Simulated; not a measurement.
hcp Zn was calculated with PBEsol (plane waves, PAW).

Settings: plane-wave cutoff 520 eV, 30×30×14 k mesh (along the axes of the cell as run), Fermi–Dirac smearing of the program's default width, scalar-relativistic PAW data made under PBE.

Computed at the level's own relaxed cell.

Hill averages of the elastic tensor: K = 84.1 GPa, G = 52.2 GPa. Volume 14.223 Å³/atom, mean atomic mass 65.409 u.

Q: Work out the density, the sound velocities of a polycrystal and the elastic Debye temperature, and Pugh's ratio at this level.

A: ρ = 1.66054 × 65.409/14.223 = 7.637 g/cm³. v_l = √[(K + 4G/3)/ρ] = 4.486 km/s and v_t = √(G/ρ) = 2.614 km/s. The mean follows from 3/v_m³ = 1/v_l³ + 2/v_t³: v_m = 2.900 km/s. Θ_D = (ħ/k_B) v_m (6π²/V)^(1/3) = 76.38 K Å s/km × 2.900 × 1.6087 Å⁻¹ = 356 K, counting all atoms of the cell. K/G = 1.61, to be set beside Pugh's rough bound of 1.75 between brittle and ductile metals.
